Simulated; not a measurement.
Input (RI-MP2/cc-pV(Q+d)Z):
A basis named .json is the Basis Set Exchange file of that set.

Input:
```yaml
crystal:
  periodic: [false, false, false]
  atoms:
    - {symbol: C, position_ang: [0.01909113, 0.15267994, -1.32752912]}
    - {symbol: Cl, position_ang: [-0.01118660, 0.00667210, 0.64763898]}
    - {symbol: H, position_ang: [0.90111306, -0.49482969, -1.50763755]}
    - {symbol: H, position_ang: [-0.82548774, -0.53467571, -1.53705043]}
basis:
  gaussian:
    orbitals: cc-pV_Q+d_Z.json
    fitting: {mean_field: def2-universal-jkfit, correlation: cc-pVQZ-RIFIT.json}
total_charge: -1
magnetization: {spin_polarized: false}
correlation: {method: mp2, electrons: outside_noble_gas}
```

Output:

```
Functional definition: HF
integrals: 0.09 GiB planned
239 factors; integrals over basis functions are off by at most 4.3e0 eV
400 factors; integrals over basis functions are off by at most 7.5e-1 eV
mean field: 0.30 GiB planned
mean field evaluation 1: about -13563.8072 eV, gradient 1.8e1 eV
mean field evaluation 2: about -13564.6613 eV, gradient 7.6e0 eV
mean field evaluation 4: about -13564.8204 eV, gradient 5.3e-1 eV
mean field evaluation 8: about -13564.8250 eV, gradient 2.0e-6 eV
mean field -13564.82503231 eV, -498.4981253688 hartree, gradient 2.0e-6 eV, S^2 0.000000; 0 other end points of the search recorded, 0 dependent functions left out
6 core orbitals not correlated
reference -13564.82503231 eV, -498.4981253688 hartree; 7, 7 occupied and 166, 166 virtual orbitals, 400 factors
second order -11.12267784 eV of doubles, -0.00000000 eV of singles
Total energy: -13575.94771015 eV, -498.9068762403 hartree
```

It need not be the lowest isomer of its formula. Whether it binds its extra electron was not tested at this geometry.
